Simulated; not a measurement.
Lattice constants (Å) in related cells

A. InP (zinc blende, F-43m)
B. LaB6 (Pm-3m)

Computed with an electronic-structure code (plane waves, PAW), the program's default PAW set. Each column's cells are at rest at that level. The structures are the rest points that the relaxations reached, not proven lowest. Distinct lengths of the conventional cell; for sheets those of the run's cell.

```csv
system,PBE,r2SCAN (own geometry)
A,5.960,5.908
B,4.155,4.152
```

With PBE the first length of A exceeds that of B by 1.805 Å. With r2SCAN (own geometry) the first length of A exceeds that of B by 1.756 Å.

The program is an electronic-structure code.
